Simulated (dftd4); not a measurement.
CHCl3, charge -1, doublet, at the geometry of the source list (a state made from the parent by changing its charge; the spin is typed, not shown lowest); D4 for pbe run with dftd4.

dftd4 was given this input:
```
$ dftd4 mol.xyz --func pbe --charge -1 --json dftd4.json --noedisp --grad

# file mol.xyz
5

Cl    -0.80000000     1.48110000    -0.43510000
C      0.00290000     0.00110000     0.11580000
Cl    -0.90250000    -1.42970000    -0.40560000
Cl     1.66890000    -0.06370000    -0.48340000
H      0.03060000     0.01120000     1.20840000
```

What does dftd4 print? Leave out banner, timings and long lists.


```
                    ____  _____ _____     ____  _  _
      -------------|  _ \|  ___|_   _|---|  _ \| || |------------
     |             | | | | |_    | | ___ | | | | || |_           |
     |             | |_| |  _|   | ||___|| |_| |__   _|          |
     |             |____/|_|     |_|     |____/   |_|            |
     |             ===================================           |
     |            E. Caldeweyher, S. Ehlert & S. Grimme          |
     |          Mulliken Center for Theoretical Chemistry        |
     |                    University of Bonn                     |
      -----------------------------------------------------------

Rational (Becke-Johnson) damping: pbe-D4-ATM
---------------------
  s6         1.0000
  s8         0.9595
  s9         1.0000
  a1         0.3857
  a2         4.8069
 alp        16.0000
--------------------

Dispersion energy:      -6.2910677262740E-03 Eh

Gradient norm:           6.6818722219067E-04 Eh/a0
--------------------------------------------------
     #    Z           dE/dx      dE/dy      dE/dz
--------------------------------------------------
     1   17 Cl   -1.787E-04  3.366E-04  3.415E-06
     2    6 C     1.771E-06  6.401E-07  6.978E-05
     3   17 Cl   -2.020E-04 -3.231E-04  1.010E-05
     4   17 Cl    3.809E-04 -1.349E-05 -7.533E-06
     5    1 H    -1.921E-06 -6.977E-07 -7.576E-05
--------------------------------------------------

Virial:
--------------------------------------------------
      component           x          y          z
--------------------------------------------------
          x       1.816E-03 -4.814E-07 -5.014E-05
          y      -4.814E-07  1.817E-03 -1.828E-05
          z      -5.014E-05 -1.828E-05 -1.614E-04
--------------------------------------------------

[Info] Dispersion results written to 'dftd4.txt'
[Info] JSON dump of results written to 'dftd4.json'
```
